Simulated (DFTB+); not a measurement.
# DFTB2 run of C4H11N (diethylamine)

What is the vertical singlet–triplet gap of C4H11N (diethylamine) at DFTB2? 

Program for the calculation: DFTB+ 25.1.

11 further runs of the same task are left out: 1 that didn't finish, 10 set aside as unsound or not needed.

## Step 1: Starting point

C4H11N has 16 atoms, charge 0, and is taken as a singlet. SMILES: `CCNCC`. Geometry: relaxed at PBE0-D4/def2-TZVP. This is one conformer, not always the lowest.

Bond lengths: C1–C2 1.524 Å, C2–N3 1.449 Å, N3–C4 1.448 Å, C4–C5 1.514 Å, C1–H6 1.093 Å, C1–H7 1.092 Å, C1–H8 1.094 Å, C2–H9 1.096 Å, C2–H10 1.095 Å, N3–H11 1.014 Å, C4–H12 1.096 Å, C4–H13 1.103 Å, C5–H14 1.092 Å, C5–H15 1.092 Å, C5–H16 1.094 Å. Some angles: C1–C2–N3 116.5°, C2–N3–C4 115.4°, N3–C4–C5 110.7°, C1–C2–H9 109.5°, C1–C2–H10 109.2°, N3–C2–H9 107.5°, N3–C2–H10 107.6°, C2–C1–H6 110.7°, C2–C1–H7 111.9°, C2–C1–H8 110.9°.

## Step 2: Energy and forces at DFTB2

The input, geo.xyz:

```xyz
16

C     -1.712740    -0.492820    -1.206840
C     -0.604440    -1.273510    -0.509700
N      0.101250    -0.585120     0.552340
C      0.853390     0.582430     0.142670
C      1.608300     1.172020     1.315590
H     -2.204300    -1.110860    -1.962930
H     -1.330400     0.399090    -1.708010
H     -2.475540    -0.174780    -0.489710
H      0.140650    -1.589020    -1.248970
H     -1.021550    -2.193680    -0.088140
H     -0.543140    -0.336010     1.294140
H      1.562990     0.261850    -0.629140
H      0.231330     1.368130    -0.318190
H      2.272190     0.426980     1.758390
H      2.203880     2.033190     1.004770
H      0.918100     1.512110     2.093740
```

The input, dftb_in.hsd:

```
Geometry = xyzFormat {
  <<< "geo.xyz"
}

Hamiltonian = DFTB {
  SCC = Yes
  SlaterKosterFiles = Type2FileNames {
    Prefix = "slakos/"
    Separator = ""
    Suffix = ".spl"
    LowerCaseTypeName = Yes
  }
  MaxAngularMomentum = {
    C = "p"
    N = "p"
    H = "s"
  }
  SCCTolerance = 1e-08
  MaxSCCIterations = 300
  Filling = Fermi {
    Temperature [K] = 300
  }
  SpinPolarisation = Colinear {
    UnpairedElectrons = 0
  }
  SpinConstants = {
    ShellResolvedSpin = No
    C = -0.023
    N = -0.026
    H = -0.072
  }
}

Analysis = {
  PrintForces = Yes
}

Options = {
  WriteResultsTag = Yes
}

InputVersion = 25.1
```

On the command line:

```sh
$ dftb+ > output.log
```

Output:

```text
|  DFTB+ development version (commit: a23bfb2)

Reading input file 'dftb_in.hsd'
Parser version: 14

--------------------------------------------------------------------------------
Reading SK-files:
./slakos/cc.spl
./slakos/cn.spl
./slakos/ch.spl
./slakos/nn.spl
./slakos/nh.spl
./slakos/hh.spl
Done.

Processed input in HSD format written to 'dftb_pin.hsd'

Starting initialization...
--------------------------------------------------------------------------------
OpenMP threads:              1
Chosen random seed:          1190608897
Current stacksize:           unlimited
Mode:                        Static calculation
Self consistent charges:     Yes
SCC-tolerance:                 0.100000E-07
Max. scc iterations:                    300
Shell resolved Hubbard:      No
Spin polarisation:           Yes
Nr. of up electrons:            16.000000
Nr. of down electrons:          16.000000
Periodic boundaries:         No
Electronic solver:           Relatively robust
Mixer:                       Broyden mixer
Mixing parameter:                  0.200000
Nr. of chrg. vec. in memory:            300
Max. SCC-cycles:                        300
Electronic temperature:              0.950045E-03 H      0.258520E-01 eV
Initial charges:             Set automatically (system chrg:   0.000E+00)
Included shells:             C:  s, p
                             N:  s, p
                             H:  s
Spin coupling constants:     C   1(s)-1(s):  -0.230000E-01
                             C   1(s)-2(p):  -0.230000E-01
                             C   2(p)-1(s):  -0.230000E-01
                             C   2(p)-2(p):  -0.230000E-01
                             N   1(s)-1(s):  -0.260000E-01
                             N   1(s)-2(p):  -0.260000E-01
                             N   2(p)-1(s):  -0.260000E-01
                             N   2(p)-2(p):  -0.260000E-01
                             H   1(s)-1(s):  -0.720000E-01
Extra options:
                             Mulliken analysis
                             Force calculation
Force type                   original

--------------------------------------------------------------------------------

***  Geometry step: 0

 iSCC Total electronic   Diff electronic      SCC error
    1   -0.13665190E+02    0.00000000E+00    0.50063124E+00
    2   -0.13669335E+02   -0.13665190E+02    0.10184751E+00
    3   -0.13671357E+02   -0.41444470E-02    0.67385667E-01
    4   -0.13672867E+02   -0.20226102E-02    0.59756077E-02
    5   -0.13672876E+02   -0.15092483E-02    0.63770553E-03
    6   -0.13672876E+02   -0.92512698E-05    0.26097066E-03
    7   -0.13672876E+02   -0.12989999E-06    0.18976719E-04
    8   -0.13672876E+02   -0.14956832E-07    0.46077723E-05
    9   -0.13672876E+02   -0.12749446E-09    0.68754129E-06
   10   -0.13672876E+02   -0.12493118E-10    0.79853651E-07
   11   -0.13672876E+02   -0.31974423E-12    0.22862503E-07
   12   -0.13672876E+02   -0.17763568E-14    0.49152379E-08

Total Energy:                      -13.3742170985 H         -363.9310 eV
Extrapolated to 0K:                -13.3742170985 H         -363.9310 eV
Total Mermin free energy:          -13.3742170985 H         -363.9310 eV
Force related energy:              -13.3742170985 H         -363.9310 eV

--------------------------------------------------------------------------------
--------------------------------------------------------------------------------
SCC                                    +       0.02 ( 83.9%)       0.03 ( 93.3%)
--------------------------------------------------------------------------------
Missing                                +       0.00 ( 16.1%)       0.00 (  6.7%)
Total                                  =       0.02 (100.0%)       0.03 (100.0%)
--------------------------------------------------------------------------------
```

detailed.out:

```text
Fermi distribution function

Calculation with static geometry

********************************************************************************
 iSCC Total electronic   Diff electronic      SCC error
   12   -0.13672876E+02   -0.17763568E-14    0.49152379E-08
********************************************************************************

 Total charge:    -0.00000000

 Atomic gross charges (e)
 Atom           Charge
    1      -0.20321588
    2       0.02016927
    3      -0.28799558
    4       0.02680665
    5      -0.19388366
    6       0.05664391
    7       0.06061334
    8       0.05642964
    9       0.03771684
   10       0.03465643
   11       0.16095660
   12       0.03588406
   13       0.02189530
   14       0.06315545
   15       0.05526461
   16       0.05490302

Nr. of electrons (up):     16.00000000
Atom populations (up)
 Atom       Population
    1       2.10160794
    2       1.98991537
    3       2.64399779
    4       1.98659668
    5       2.09694183
    6       0.47167804
    7       0.46969333
    8       0.47178518
    9       0.48114158
   10       0.48267179
   11       0.41952170
   12       0.48205797
   13       0.48905235
   14       0.46842228
   15       0.47236769
   16       0.47254849

l-shell populations (up)
 Atom Sh.   l       Population
    1   1   0       0.62874842
    1   2   1       1.47285951
    2   1   0       0.59633214
    2   2   1       1.39358322
    3   1   0       0.70448328
    3   2   1       1.93951451
    4   1   0       0.59599696
    4   2   1       1.39059972
    5   1   0       0.62766515
    5   2   1       1.46927668
    6   1   0       0.47167804
    7   1   0       0.46969333
    8   1   0       0.47178518
    9   1   0       0.48114158
   10   1   0       0.48267179
   11   1   0       0.41952170
   12   1   0       0.48205797
   13   1   0       0.48905235
   14   1   0       0.46842228
   15   1   0       0.47236769
   16   1   0       0.47254849

Orbital populations (up)
 Atom Sh.   l   m       Population  Label
    1   1   0   0       0.62874842  s
    1   2   1  -1       0.49187601  p_y
    1   2   1   0       0.49063065  p_z
    1   2   1   1       0.49035286  p_x
    2   1   0   0       0.59633214  s
    2   2   1  -1       0.47513917  p_y
    2   2   1   0       0.45668227  p_z
    2   2   1   1       0.46176178  p_x
    3   1   0   0       0.70448328  s
    3   2   1  -1       0.67726058  p_y
    3   2   1   0       0.57299083  p_z
    3   2   1   1       0.68926310  p_x
    4   1   0   0       0.59599696  s
    4   2   1  -1       0.44707159  p_y
    4   2   1   0       0.47378079  p_z
    4   2   1   1       0.46974734  p_x
    5   1   0   0       0.62766515  s
    5   2   1  -1       0.48994524  p_y
    5   2   1   0       0.48833911  p_z
    5   2   1   1       0.49099233  p_x
    6   1   0   0       0.47167804  s
    7   1   0   0       0.46969333  s
    8   1   0   0       0.47178518  s
    9   1   0   0       0.48114158  s
   10   1   0   0       0.48267179  s
   11   1   0   0       0.41952170  s
   12   1   0   0       0.48205797  s
   13   1   0   0       0.48905235  s
   14   1   0   0       0.46842228  s
   15   1   0   0       0.47236769  s
   16   1   0   0       0.47254849  s

Nr. of electrons (down):     16.00000000
Atom populations (down)
 Atom       Population
    1       2.10160794
    2       1.98991537
    3       2.64399779
    4       1.98659668
    5       2.09694183
    6       0.47167804
    7       0.46969333
    8       0.47178518
    9       0.48114158
   10       0.48267179
   11       0.41952170
   12       0.48205797
   13       0.48905235
   14       0.46842228
   15       0.47236769
   16       0.47254849

l-shell populations (down)
 Atom Sh.   l       Population
    1   1   0       0.62874842
    1   2   1       1.47285951
    2   1   0       0.59633214
    2   2   1       1.39358322
    3   1   0       0.70448328
    3   2   1       1.93951451
    4   1   0       0.59599696
    4   2   1       1.39059972
    5   1   0       0.62766515
    5   2   1       1.46927668
    6   1   0       0.47167804
    7   1   0       0.46969333
    8   1   0       0.47178518
    9   1   0       0.48114158
   10   1   0       0.48267179
   11   1   0       0.41952170
   12   1   0       0.48205797
   13   1   0       0.48905235
   14   1   0       0.46842228
   15   1   0       0.47236769
   16   1   0       0.47254849

Orbital populations (down)
 Atom Sh.   l   m       Population  Label
    1   1   0   0       0.62874842  s
    1   2   1  -1       0.49187601  p_y
    1   2   1   0       0.49063065  p_z
    1   2   1   1       0.49035286  p_x
    2   1   0   0       0.59633214  s
    2   2   1  -1       0.47513917  p_y
    2   2   1   0       0.45668227  p_z
    2   2   1   1       0.46176178  p_x
    3   1   0   0       0.70448328  s
    3   2   1  -1       0.67726058  p_y
    3   2   1   0       0.57299083  p_z
    3   2   1   1       0.68926310  p_x
    4   1   0   0       0.59599696  s
    4   2   1  -1       0.44707159  p_y
    4   2   1   0       0.47378079  p_z
    4   2   1   1       0.46974734  p_x
    5   1   0   0       0.62766515  s
    5   2   1  -1       0.48994524  p_y
    5   2   1   0       0.48833911  p_z
    5   2   1   1       0.49099233  p_x
    6   1   0   0       0.47167804  s
    7   1   0   0       0.46969333  s
    8   1   0   0       0.47178518  s
    9   1   0   0       0.48114158  s
   10   1   0   0       0.48267179  s
   11   1   0   0       0.41952170  s
   12   1   0   0       0.48205797  s
   13   1   0   0       0.48905235  s
   14   1   0   0       0.46842228  s
   15   1   0   0       0.47236769  s
   16   1   0   0       0.47254849  s

Spin  up
Fermi level:                         0.0375402244 H            1.0215 eV
Band energy:                        -6.4697819188 H         -176.0517 eV
TS:                                  0.0000000000 H            0.0000 eV
Band free energy (E-TS):            -6.4697819188 H         -176.0517 eV
Extrapolated E(0K):                 -6.4697819188 H         -176.0517 eV
Input / Output electrons (up):     16.0000000000     16.0000000000

Spin  down
Fermi level:                         0.0375402244 H            1.0215 eV
Band energy:                        -6.4697819188 H         -176.0517 eV
TS:                                  0.0000000000 H            0.0000 eV
Band free energy (E-TS):            -6.4697819188 H         -176.0517 eV
Extrapolated E(0K):                 -6.4697819188 H         -176.0517 eV
Input / Output electrons (down):     16.0000000000     16.0000000000

Energy H0:                         -13.6812143159 H         -372.2848 eV
Energy SCC:                          0.0083383249 H            0.2269 eV
Energy SPIN:                         0.0000000000 H            0.0000 eV
Total Electronic energy:           -13.6728759910 H         -372.0579 eV
Repulsive energy:                    0.2986588925 H            8.1269 eV
Total energy:                      -13.3742170985 H         -363.9310 eV
Extrapolated to 0:                 -13.3742170985 H         -363.9310 eV
Total Mermin free energy:          -13.3742170985 H         -363.9310 eV
Force related energy:              -13.3742170985 H         -363.9310 eV

Non-constrained calculation

SCC converged

Total Forces
    1      0.003630291007     -0.000916005410      0.006113423579
    2      0.002266210193      0.006238853482     -0.003254277006
    3      0.003584055425      0.002482051893     -0.008603684978
    4      0.006741168111     -0.006412262738      0.008190207748
    5     -0.005305810924     -0.002920155040     -0.003623481038
    6     -0.000281809306     -0.002168830759     -0.001238427418
    7      0.001848853741      0.002637626890     -0.000915153432
    8     -0.001758971921      0.001171109012      0.001565213055
    9      0.004835582344     -0.003288353176     -0.008827672324
   10     -0.005306823822     -0.008388204287      0.003481190926
   11     -0.012967042180      0.003986755392      0.016830301488
   12      0.007455514360      0.000129327106     -0.007908188862
   13     -0.008002181864      0.006908361000     -0.004378650315
   14      0.002829533831     -0.001457799458      0.001843264018
   15      0.002170555267      0.001624211886     -0.001324220671
   16     -0.001739124262      0.000373314208      0.002050155229

Maximal derivative component:        0.168303E-01 au

Dipole moment:   -0.12869025    0.10283202   -0.01430828 au
Dipole moment:   -0.32709801    0.26137295   -0.03636802 Debye
```

It took 0.1 s on 1 thread of AMD EPYC 7R43 (Zen 3), shared host.

[end of part 1 of 2]
